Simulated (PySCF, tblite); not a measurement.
Isomers of C5H13P, one GFN2-xTB conformer each. Single-point energies are computed at PBE0/pcSseg-1 (PySCF, gas phase, no added dispersion term), electronic only.

```
        SMILES  GFN2-xTB relative energy (kJ/mol)
    CPC(C)(C)C                                2.3
        CCCPCC                               12.0
    CC(C)P(C)C                                4.5
        CCCCPC                                6.7
      CCP(C)CC                               11.1
      CCPC(C)C                               12.2
      CPCC(C)C                                0.0
C=C[PH](C)(C)C                              219.5
```

Conformers: `[CH3:1][CH2:2][CH2:3][PH:4][CH2:5][CH3:6]` with C1–C2–C3–P4 180°, C2–C3–P4–C5 167°, C3–P4–C5–C6 -167°; `[CH3:1][CH:2]([CH3:3])[P:4]([CH3:5])[CH3:6]` with C1–C2–P4–C5 -167°; `[CH3:1][CH2:2][CH2:3][CH2:4][PH:5][CH3:6]` with C1–C2–C3–C4 180°, C2–C3–C4–P5 -178°, C3–C4–P5–C6 -170°; `[CH3:1][CH2:2][P:3]([CH3:4])[CH2:5][CH3:6]` with C1–C2–P3–C4 78°, C2–P3–C5–C6 -177°; `[CH3:1][CH2:2][PH:3][CH:4]([CH3:5])[CH3:6]` with C1–C2–P3–C4 -162°, C2–P3–C4–C5 162°; `[CH3:1][PH:2][CH2:3][CH:4]([CH3:5])[CH3:6]` with C1–P2–C3–C4 177°, P2–C3–C4–C5 63°.

Q: What does PBE0/pcSseg-1 give for the same structures?

A: 
```csv
SMILES,PBE0/pcSseg-1 E (Eh),PBE0/pcSseg-1 (kJ/mol),GFN2-xTB (kJ/mol),point group
CC(C)P(C)C,-539.29880,0.0,4.5,Cs
CCP(C)CC,-539.29723,4.1,11.1,Cs
CPCC(C)C,-539.29263,16.2,0.0,C1
CPC(C)(C)C,-539.29240,16.8,2.3,C1
CCCCPC,-539.29222,17.3,6.7,C1
CCCPCC,-539.29051,21.8,12.0,C1
CCPC(C)C,-539.29044,21.9,12.2,C1
C=C[PH](C)(C)C,-539.19510,272.3,219.5,Cs
```

GFN2-xTB puts CPCC(C)C lowest instead; measured from each level's own lowest isomer, the values differ by up to 52.8 kJ/mol (C=C[PH](C)(C)C: 219.5 against 272.3). As drawn, the highest has a C=C bond outside aromatic rings, which the lowest lacks. Neighbours about 10 kJ/mol apart or less (CC(C)P(C)C and CCP(C)CC; CPCC(C)C and CPC(C)(C)C; CPC(C)(C)C and CCCCPC; CCCCPC and CCCPCC; others) can change places with a better method, another conformer or zero-point energy.

Q: Which frontier levels, dipoles and rotational constants go with these structures?

A: 
```
        SMILES  HOMO (eV, PBE0/pcSseg-1)  LUMO (eV)  dipole (D)        A, B, C (MHz)
    CC(C)P(C)C                     -6.45       1.35        1.25     3583, 2265, 1593
      CCP(C)CC                     -6.46       1.23        1.24     5214, 1579, 1368
      CPCC(C)C                     -6.77       0.90        1.23     5667, 1376, 1199
    CPC(C)(C)C                     -6.67       0.84        1.32     3676, 2056, 1899
        CCCCPC                     -6.75       0.90        1.35  10090, 938.3, 888.9
        CCCPCC                     -6.74       0.88        1.30   10102, 1006, 956.1
      CCPC(C)C                     -6.77       0.85        1.35     5556, 1448, 1267
C=C[PH](C)(C)C                     -5.84       0.62        0.04     2932, 2159, 2110
```

Q: What happens when harmonic zero-point energies from GFN2-xTB frequencies are added?

A: 
```tsv
SMILES	ZPE (kJ/mol)	electronic (kJ/mol)	with ZPE (kJ/mol)
CC(C)P(C)C	438.0	0.0	0.0
CCP(C)CC	439.0	4.1	5.1
CPCC(C)C	437.5	16.2	15.7
CPC(C)(C)C	435.8	16.8	14.6
CCCCPC	438.1	17.3	17.4
CCCPCC	438.4	21.8	22.2
CCPC(C)C	437.6	21.9	21.6
C=C[PH](C)(C)C	418.4	272.3	252.7
```

The zero-point energies span 20.6 kJ/mol. The lowest isomer stays, but the order above it changes.

Q: As an exercise, what shares would exp(−E/RT) give at 2000 K from these electronic energies alone (no entropy, no degeneracies)?

A: RT = 16.629 kJ/mol: CC(C)P(C)C 29.3 %, CCP(C)CC 22.9 %, CPCC(C)C 11.1 %, CPC(C)(C)C 10.7 %, CCCCPC 10.4 %, CCCPCC 7.9 %, CCPC(C)C 7.8 %, C=C[PH](C)(C)C under 0.1 %.

Wall-clock times with 19 atoms in the input, where recorded: PBE0/pcSseg-1 NMR shielding in PySCF (8 runs), 23 to 58 s each. They ran on one thread of various Arm Neoverse and Intel Xeon processors (where recorded). Some hosts were shared with other jobs.
